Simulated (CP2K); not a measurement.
# CH2N2 (methanediimine): PBE/def2-TZVP

What is the energy change on altering one bond length of CH2N2 (methanediimine) at PBE/def2-TZVP? 

Program for the calculation: CP2K 2026.2.

3 further runs of the same task are left out: 1 that didn't finish, 2 set aside as unsound or not needed.

## (1) The molecule

CH2N2: 5 atoms, total charge 0, spin state singlet. SMILES: `N=C=N`. The coordinates come from a PBE0-D4/def2-TZVP relaxation.

Bond lengths: N1–C2 1.217 Å, C2–N3 1.217 Å, N1–H4 1.010 Å, N3–H5 1.010 Å. Angles: N1–C2–N3 171.2°, C2–N1–H4 119.5°, C2–N3–H5 119.5°.

## (2) A single-point energy at PBE/def2-TZVP

Contents of job.inp:

```
&GLOBAL
    PROJECT_NAME job
    RUN_TYPE ENERGY
    PRINT_LEVEL MEDIUM
&END GLOBAL

&FORCE_EVAL
    METHOD QUICKSTEP
    &DFT
        BASIS_SET_FILE_NAME ./def2_tzvp.basis
        POTENTIAL_FILE_NAME POTENTIAL
        &QS
            METHOD GAPW
            EPS_DEFAULT 1.0E-10
        &END QS
        &MGRID
            CUTOFF 280
            REL_CUTOFF 50
            NGRIDS 4
        &END MGRID
        &POISSON
            PERIODIC NONE
            POISSON_SOLVER MULTIPOLE
        &END POISSON
        &SCF
            SCF_GUESS ATOMIC
            EPS_SCF 1.0E-07
            MAX_SCF 150
            ADDED_MOS 10
            &DIAGONALIZATION
                ALGORITHM STANDARD
            &END DIAGONALIZATION
            &MIXING
                METHOD PULAY_MIXING
                ALPHA 0.4
                NBUFFER 8
            &END MIXING
        &END SCF
        &XC
            &XC_FUNCTIONAL
                &GGA_X_PBE
                &END GGA_X_PBE
                &GGA_C_PBE
                &END GGA_C_PBE
            &END XC_FUNCTIONAL
        &END XC
        &PRINT
            &MOMENTS
                PERIODIC F
                REFERENCE COM
                MAX_MOMENT 1
            &END MOMENTS
            &MO ON
                ENERGIES T
                OCCUPATION_NUMBERS T
                NDIGITS 6
                &EACH
                    QS_SCF 0
                &END EACH
                ADD_LAST NUMERIC
            &END MO
            &LOWDIN ON
            &END LOWDIN
            &HIRSHFELD OFF
            &END HIRSHFELD
        &END PRINT
    &END DFT
    &SUBSYS
        &CELL
            ABC 10.6 7.9 7.8
            PERIODIC NONE
        &END CELL
        &COORD
            SCALED T
            N    0.38302783   0.45121076   0.47528205
            C    0.49764292   0.45848671   0.47006795
            N    0.61136085   0.44503608   0.45348974
            H    0.33161934   0.55496392   0.44616026
            H    0.66838066   0.47110443   0.55383974
        &END COORD
        &KIND N
            BASIS_SET def2-TZVP
            POTENTIAL ALL
            LEBEDEV_GRID 194
            RADIAL_GRID 100
        &END KIND
        &KIND C
            BASIS_SET def2-TZVP
            POTENTIAL ALL
            LEBEDEV_GRID 194
            RADIAL_GRID 100
        &END KIND
        &KIND H
            BASIS_SET def2-TZVP
            POTENTIAL ALL
            LEBEDEV_GRID 194
            RADIAL_GRID 100
        &END KIND
    &END SUBSYS
&END FORCE_EVAL
```

The run is started by

```bash
OMP_NUM_THREADS=1 cp2k.psmp -i job.inp -o job.out
```

Output:

```text
CP2K| version string:                                       CP2K version 2026.2
[...]
 GLOBAL| Method name                                                        CP2K
[...]
 GLOBAL| Run type                                                         ENERGY
[...]
 DFT| Spin restricted Kohn-Sham (RKS) calculation                            RKS
 DFT| Multiplicity                                                             1
[...]
 DFT| Charge                                                                   0
[...]
 FUNCTIONAL| GGA_X_PBE:
[...]
 FUNCTIONAL| GGA_C_PBE:
[...]
 QS| Method:                                                                GAPW
[...]
 QS| Density cutoff [a.u.]:                                                140.0
[...]
 QS| Relative density cutoff [a.u.]:                                        25.0
[...]
                             - Atoms:                                          5
[...]
                             - Spherical basis functions:                    105
[...]
 Number of electrons:                                                         22
[...]
     1 NoMix/Diag. 0.40E+00    0.7     0.38200462      -149.1804789786 -1.49E+02
[...]
    19 Pulay/Diag. 0.40E+00    0.8     0.00000006      -148.6771342802 -1.69E-08
  *** SCF run converged in    19 steps ***
[...]
  Overlap energy of the core charge distribution:               0.00001453503426
  Self energy of the core charge distribution:               -127.53284802315918
  Core Hamiltonian energy:                                    -20.92451469592794
  Hartree energy:                                              45.48265836557332
  Exchange-correlation energy:                                 -7.73063039037650
[...]
                     Mulliken Population Analysis
 #  Atom  Element  Kind  Atomic population                           Net charge
       1     N        1          7.273555                             -0.273555
       2     C        2          5.948771                              0.051229
       3     N        1          7.273558                             -0.273558
       4     H        3          0.752014                              0.247986
       5     H        3          0.752102                              0.247898
 # Total charge                             22.000000                 -0.000000
[...]
  Dipole moment [Debye]
    X=  0.1025290E+00 Y=  0.1765468E+01 Z=  0.9567585E+00  Total=      2.0106654
 ENERGY| Total FORCE_EVAL ( QS ) energy [hartree]           -148.677134280163330
[...]
```

Run time: 16 s. Hardware: 1 thread of Arm Neoverse V1, shared host; peak memory 0.6 GiB.

## (3) The distorted shape at the same level

Contents of mol.inp:

```
&GLOBAL
 PROJECT mol
 RUN_TYPE ENERGY
 PRINT_LEVEL MEDIUM
&END GLOBAL

&FORCE_EVAL
 METHOD QS
 &DFT
  BASIS_SET_FILE_NAME ./def2_tzvp.basis
  POTENTIAL_FILE_NAME POTENTIAL
  CHARGE 0
  MULTIPLICITY 1
  &QS
   METHOD GAPW
   EPS_DEFAULT 1.0E-10
  &END QS
  &MGRID
   CUTOFF 280
   REL_CUTOFF 50
   NGRIDS 4
  &END MGRID
  &POISSON
   PERIODIC NONE
   POISSON_SOLVER MULTIPOLE
  &END POISSON
  &SCF
   SCF_GUESS ATOMIC
   EPS_SCF 1.0E-07
   MAX_SCF 40
   &OT ON
    MINIMIZER CG
    PRECONDITIONER FULL_SINGLE_INVERSE
   &END OT
   &OUTER_SCF
    EPS_SCF 1.0E-07
    MAX_SCF 10
   &END OUTER_SCF
  &END SCF
  &XC
   &XC_FUNCTIONAL
    &GGA_X_PBE
    &END GGA_X_PBE
    &GGA_C_PBE
    &END GGA_C_PBE
   &END XC_FUNCTIONAL
  &END XC
  &PRINT
   &MOMENTS
    PERIODIC F
    REFERENCE COM
    MAX_MOMENT 1
   &END MOMENTS
   &MO_CUBES
    NLUMO 3
    NHOMO -1
    WRITE_CUBE F
   &END MO_CUBES
   &LOWDIN ON
   &END LOWDIN
   &HIRSHFELD OFF
   &END HIRSHFELD
  &END PRINT
 &END DFT
 &SUBSYS
  &CELL
   ABC [angstrom] 11 8.5 8
   PERIODIC NONE
  &END CELL
  &COORD
   N     -0.787089    -0.852786     0.146720
   C      0.427831    -0.795306     0.106050
   N      1.633241    -0.901566    -0.023260
   H     -1.767940     0.622550    -0.262140
   H      2.237651    -0.695626     0.759470
  &END COORD
  &TOPOLOGY
   &CENTER_COORDINATES
   &END CENTER_COORDINATES
  &END TOPOLOGY
  &KIND N
   BASIS_SET def2-TZVP
   POTENTIAL ALL
   LEBEDEV_GRID 194
   RADIAL_GRID 100
  &END KIND
  &KIND C
   BASIS_SET def2-TZVP
   POTENTIAL ALL
   LEBEDEV_GRID 194
   RADIAL_GRID 100
  &END KIND
  &KIND H
   BASIS_SET def2-TZVP
   POTENTIAL ALL
   LEBEDEV_GRID 194
   RADIAL_GRID 100
  &END KIND
 &END SUBSYS
&END FORCE_EVAL
```

The run is started by

```bash
OMP_NUM_THREADS=1 cp2k.psmp -i mol.inp > mol.out 2>&1
```

Output:

```text
CP2K| version string:                                       CP2K version 2026.2
[...]
 GLOBAL| Method name                                                        CP2K
[...]
 GLOBAL| Run type                                                         ENERGY
[...]
 DFT| Spin restricted Kohn-Sham (RKS) calculation                            RKS
 DFT| Multiplicity                                                             1
[...]
 DFT| Charge                                                                   0
[...]
 FUNCTIONAL| GGA_X_PBE:
[...]
 FUNCTIONAL| GGA_C_PBE:
[...]
 QS| Method:                                                                GAPW
[...]
 QS| Density cutoff [a.u.]:                                                140.0
[...]
 QS| Relative density cutoff [a.u.]:                                        25.0
[...]
                             - Atoms:                                          5
[...]
                             - Spherical basis functions:                    105
[...]
 Number of electrons:                                                         22
[...]
     1 OT CG       0.80E-01    0.9     0.50639549      -142.6645017119 -1.43E+02
[...]
    26 OT CG       0.22E-02    0.9     0.00000002      -148.5540152730 -5.12E-13
  *** SCF run converged in    26 steps ***
[...]
  Overlap energy of the core charge distribution:               0.00001432730448
  Self energy of the core charge distribution:               -127.53284802315918
  Core Hamiltonian energy:                                    -21.31544995926048
  Hartree energy:                                              45.85840835706445
  Exchange-correlation energy:                                 -7.56355579128457
[...]
                     Mulliken Population Analysis
 #  Atom  Element  Kind  Atomic population                           Net charge
       1     N        1          7.262080                             -0.262080
       2     C        2          5.930605                              0.069395
       3     N        1          7.234067                             -0.234067
       4     H        3          0.824521                              0.175479
       5     H        3          0.748727                              0.251273
 # Total charge                             22.000000                 -0.000000
[...]
  Dipole moment [Debye]
    X=  0.7361595E+00 Y=  0.1735088E+01 Z=  0.9433247E+00  Total=      2.1076817
[...]
 HOMO - LUMO gap [eV] :    2.170489
 ENERGY| Total FORCE_EVAL ( QS ) energy [hartree]           -148.554015272953222
[...]
```

It took 3.3 min on 1 thread of Arm Neoverse V1, shared host; peak memory 0.47 GiB.

## (4) What came out

At PBE/def2-TZVP:

| quantity | value |
| --- | --- |
| first shape: total energy | -148.67713 Eh |
| first shape: dipole moment | 2.01 D |
| first shape: HOMO energy | -6.87 eV |
| first shape: LUMO energy | -0.32 eV |
| first shape: HOMO–LUMO gap | 6.56 eV |
| distorted shape: total energy | -148.55402 Eh |
| distorted shape: dipole moment | 2.11 D |
| distorted shape: HOMO energy | -6.87 eV |
| distorted shape: LUMO energy | -4.70 eV |
| distorted shape: HOMO–LUMO gap | 2.17 eV |
| energy change with the N1–H4 bond stretched from 1.010 to 1.818 Å | 3.350 eV |

**Reading.** One bond (distorted shape) is far stretched, which a spin-restricted single reference describes badly; a broken-symmetry solution may lie lower. With the N1–H4 bond stretched from 1.010 to 1.818 Å the energy rises by 3.35 eV (77 kcal/mol). The first shape isn't relaxed at this level, so the change isn't measured from a minimum. A restricted reference can't describe the breaking bond well at this length.
